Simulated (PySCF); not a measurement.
# Calculated NMR parameters of Cc1cnn[nH]1

```yaml
Formula: C3H5N3
SMILES: Cc1cnn[nH]1
Point_group_of_the_computed_structure: C1
Degrees_of_unsaturation: 3
Carbon_signals: 3
Proton_signals: 3
```

Mapped SMILES: `[CH3:1][c:2]1[cH:3][n:4][n:5][nH:6]1`. Each H is labelled by its parent atom.

Computational details: PBE0-D3(BJ)/def2-SVP structure, NMR shieldings at KT2/pcSseg-2/GIAO, J couplings at B3LYP/pcJ-1 (spin–dipole term only in couplings to heteroatoms), in PySCF 2.14.0 with density-fitted response routines (averaged over atoms made equivalent by symmetry, fast rotation or ring inversion, a single conformation, no solvent, non-relativistic).

Scale: ¹H (σref 31.18) and ¹³C (σref 182.28) vs TMS; ¹⁵N (σref 260.12) against NH3 (reference shieldings calculated alike).

| carbon | δC, type | δH (multiplicity, J in Hz) | HMBC from (abs. J ≥ 3 Hz) | span of the C tensor (ppm) |
| --- | --- | --- | --- | --- |
| C1 | 8.8, CH3 | 2.37 (d, 1.1) | – | 27 |
| C2 | 127.8, C | – | H(C3), H(C1) | 158 |
| C3 | 129.1, CH | 7.28 (q, 1.1) | H(C1) | 136 |

Other nuclei:
```tsv
atoms	nucleus	environment	δ (ppm)	σ (ppm)
H(N6)	¹H	hydrogen on a pyrrole-type ring nitrogen	10.49	20.69
N5	¹⁵N	pyridine-type nitrogen of an azole	373.6	-113.5
N4	¹⁵N	pyridine-type nitrogen of an azole	368.6	-108.5
N6	¹⁵N	pyrrole-type ring nitrogen	242.6	17.6
```

Selected couplings (Hz, signed; the shortest-range and largest first, 30 at most; isotopes ¹³C, ¹H, ¹⁵N): ¹J(C3,H(C3)) 202.3, ¹J(C1,H(C1)) 135.5, ¹J(C2,C3) 72.5, ¹J(C1,C2) 56.6, ¹J(N4,N5) -18.8, ¹J(N5,N6) -18.2, ¹J(C2,N6) -15.2, ¹J(C3,N4) 8.6, ²J(C3,N6) -13.3, ²J(N4,H(C3)) -11.7, ²J(C1,C3) 5.7, ²J(C3,N5) 3.4, ²J(C1,N6) -2.5, ²J(C2,N4) 1.5, ²J(N4,N6) -1.5, ³J(N6,H(C3)) -3.4, ³J(N5,H(C3)) -3.0, ³J(N6,H(C1)) -2.0, ⁴J(H(C1),H(C3)) -1.1.

Carbon types of the structure: 1 × C, 1 × CH, 1 × CH3, leaving 1 H on heteroatoms. δC 129.1: aromatic CH next to a ring nitrogen. δC 127.8: substituted aromatic carbon next to a ring nitrogen. δC 8.8: methyl carbon on an aromatic ring; saturated and bonded to C and H only. δH 10.49: hydrogen on a pyrrole-type ring nitrogen; labile proton, position sensitive to the medium. δH 2.37: hydrogen on a methyl carbon on an aromatic ring; benzylic-type position, deshielded by the ring.

Exchangeable OH/NH protons stand at their gas-phase positions; hydrogen bonding in a real sample shifts them, mostly to higher δ. Multiplet labels drop couplings under 1 Hz and merge nearly equal ones. Shifts are as computed. Against solution values, carbons near 30 ppm lie about +3 ppm off and those near 130 ppm about -1 ppm. Of 1309 compounds with measured shifts, 239 miss one by over three times the rms of a fit or turn the order of signals round; such compounds aren't used in these exercises. Experimental scales use liquid or dissolved standards, which lie at an offset from isolated NH3 (liquid NH3: subtract about 20 ppm). Unscaled 15N shifts of sp2 nitrogen come out 20 to 40 ppm too high even then.

Wall-clock times with 11 atoms in the input: B3LYP/pcJ-1 indirect spin-spin coupling, 30 s; KT2/pcSseg-2 NMR shielding, 50 s. They ran on one thread of Arm Neoverse V1. The times give a sense of scale, and aren't a controlled comparison. The hosts were shared with other jobs.
